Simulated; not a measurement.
# High-frequency dielectric constant of rock-salt SrO at several levels of theory

No measured value is used here.

```
level (code)     value  cell (Å³/atom)
---------------  -----  --------------
LDA      3.88           16.23
PBE      3.79           17.52
PBEsol   3.87           16.80
r²SCAN   3.52           17.17
```

Each level is taken at its own relaxed cell. Cutoffs and k meshes differ between the levels. The program's density-functional and Hartree–Fock values are scalar-relativistic unless marked +SOC, with PAW data made under PBE.

The program is an electronic-structure code.
